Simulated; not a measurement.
System: chalcopyrite AgGaS2. Method: PBE0+SOC (plane waves, PAW).

Excerpt of the program's output:

```
WARN output.stress: scf.exx.energy_threshold = 1e-6 eV is looser than the 8e-8 eV advised for a stress under a hybrid functional (1e-8 eV for each atom of the …
Crystal: 8 atoms, lattice volume = 170.777 Å³
Basis set: ecut = 460 eV, 3867 PW (Γ), exchange–correlation on 96×96×96 points (8 copies of the dense FFT grid, shifted against one another)
Bands: 106, of which v1, the nominal top of the filled ones, is band 88 counted from 1 (87 counted from 0)
Symmetry: 8 space group operations + 8 with time reversal
k-points: 30 of 216 (time reversal used)
Initial density: superposition of atomic densities (chi_scale 0.1, normalization cell, long waves kept (reshape's long-wave potential 0.00 eV rms))
Functional: x = pbe(κ = 0.804, μ = 0.2195149727645171), c = pbe(β = 0.06672455060314922), warm-up for x = 0.75 pbe(κ = 0.804, μ = 0.2195149727645171) + 0.25 exact, c = pbe(β = 0.06672455060314922)
Crystal: 8 atoms, lattice volume = 170.777 Å³
Initial density: handed on by an earlier stage of this run
Functional: x = 0.75 pbe(κ = 0.804, μ = 0.2195149727645171) + 0.25 exact, c = pbe(β = 0.06672455060314922)
Crystal: 8 atoms, lattice volume = 170.777 Å³
SCF 3 converged in 8 iterations: F = -26366.016148 eV  dr2 = 9.11e-11
Free energy (F): -26366.016148 eV
Internal energy: -26366.016148 eV  (E = F + TS)
E sigma→0 (E₀):  -26366.016148 eV
Fermi energy:    7.739991 eV
--- Forces (eV/Å), atoms counted from 1 ---
  atom   1  Ga     0.00000000    -0.00000000    -0.00000000
  atom   2  Ga     0.00000000     0.00000000     0.00000000
  atom   3  Ag     0.00000000     0.00000000    -0.00000000
  atom   4  Ag     0.00000000    -0.00000000    -0.00000000
  atom   5  S     -0.40842574     0.00000000     0.00000000
  atom   6  S     -0.00000000     0.40842574     0.00000000
  atom   7  S      0.40842574    -0.00000000     0.00000000
  atom   8  S     -0.00000000    -0.40842574     0.00000000
--- Stress (GPa, compression-positive) ---
        0.459836       0.000000       0.000000
       -0.000000       0.459836      -0.000000
        0.000000       0.000000       1.000745
  P = ⅓ Tr σ = 0.6401 GPa (6.401 kbar)
```

Write an input file that could have produced this run (the log leaves some choices open).

One answer among several that fit: 
Input:
```yaml
crystal:
  lattice:
    - [-2.8787, 2.8787, 5.152]
    - [2.8787, -2.8787, 5.152]
    - [2.8787, 2.8787, -5.152]
  atoms:
    - { symbol: Ga, position: [0.5, 0.5, 0.0] }
    - { symbol: Ga, position: [0.25, 0.75, 0.5] }
    - { symbol: Ag, position: [0.0, 0.0, 0.0] }
    - { symbol: Ag, position: [0.75, 0.25, 0.5] }
    - { symbol: S, position: [0.875, 0.8418315369, 0.4668315369] }
    - { symbol: S, position: [0.1581684631, 0.625, 0.0331684631] }
    - { symbol: S, position: [0.375, 0.4081684631, 0.5331684631] }
    - { symbol: S, position: [0.5918315369, 0.125, 0.9668315369] }
basis:
  ecutwfc: 460
  ecutrho_ratio: 4
  xc_grid: 2
kpoints:
  mp_grid: { grid: [6, 6, 6] }
hamiltonian:
  xc: pbe0
  dispersion: none
  pseudopotentials: { kind: paw }
scf:
  occupations: { method: fermi_dirac, width: 0.01 }
  convergence: { dr2_threshold: 0.0000000008 }
output:
  forces: true
  stress: true
  eigenvalues: true
magnetization:
  noncollinear: true
  spin_orbit: true
```

The PAW data were made under PBE.

Note: cell and atoms aren't relaxed at this level (largest force component 0.41 eV/Å, pressure 0.6 GPa).
